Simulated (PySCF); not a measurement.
These compounds are isomers of formula C4H6O.

A. dimethylketene (CC(C)=C=O)
B. `C1(OC)C=C1`
C. `InChI=1S/C4H6O/c1-2-3-4-5/h1,5H,3-4H2`

Spectrum 1. 1H NMR (300 MHz, computed): δ 7.84 (d, J = 1.9 Hz, 2H), 3.52 (t, J = 1.9 Hz, 1H), 3.19 (s, 3H). 13C{1H} NMR (computed): δ 129.7 (CH), 54.9 (CH3), 53.2 (CH).

Spectrum 2. 1H NMR (300 MHz, computed): δ 1.64 (s, 6H). 13C{1H} NMR (computed): δ 208.2 (C), 19.5 (C), 14.1 (CH3).

Spectrum 3. 1H NMR (300 MHz, computed): δ 3.71 (t, J = 8.6 Hz, 2H), 2.42 (td, J = 8.6, 4.2 Hz, 2H), 1.77 (t, J = 4.2 Hz, 1H), 0.12 (br s, 1H). 13C{1H} NMR (computed): δ 83.7 (C), 75.2 (CH), 64.8 (CH2), 23.0 (CH2).

Single conformer, one averaged value for each set of equivalent atoms, non-relativistic Hamiltonian, isolated molecule. J: B3LYP/pcJ-1 (spin–dipole term left out of most H,H and C,H couplings); shieldings: GIAO PBE0/pcSseg-1; geometry from PBE0-D3(BJ)/def2-SVP; PySCF.

References, each an isolated molecule treated in the same way: 1H (31.27 ppm), 13C (184.41 ppm) against TMS. Multiplet labels drop J under 1 Hz and among equivalent protons, and merge close values. Unscaled 3J(H,H) run several per cent high. Shifts are as computed. Against solution values, carbons near 30 ppm lie about +2 ppm off and those near 130 ppm about +5 ppm. Of 1211 compounds with measured shifts, 218 miss one by over three times the rms of a fit or turn the order of signals round; such compounds aren't used in these exercises. Across acyclic CH2–CH2 and CH–CH2 bonds, 3J(H,H) assumes equally populated rotamers. OH and NH positions are gas-phase values without hydrogen bonding to other molecules.

Q: Which spectrum belongs to which compound?

A: 1–B, 2–A, 3–C.

- Spectrum 1 (B): 3 13C signals; δC 129.7 is an alkene CH; δC 54.9 is a methyl carbon bonded to O.
- Spectrum 2 (A): 3 13C signals; δC 14.1 is an allylic methyl carbon; δH 1.64 is the hydrogen on an allylic methyl carbon.
- Spectrum 3 (C): 4 13C signals; δC 83.7 is an alkyne carbon; δC 75.2 is a terminal alkyne carbon.

Wall time of the runs with 11 atoms in the input: PBE0/pcSseg-1 NMR shielding (3 runs), 5.7 to 8.4 s each; B3LYP/pcJ-1 indirect spin-spin coupling (3 runs), 12 to 17 s each. They ran on one thread of Arm Neoverse V2 (where recorded). This isn't a like-for-like benchmark. Some hosts were shared with other jobs, which can slow a run.
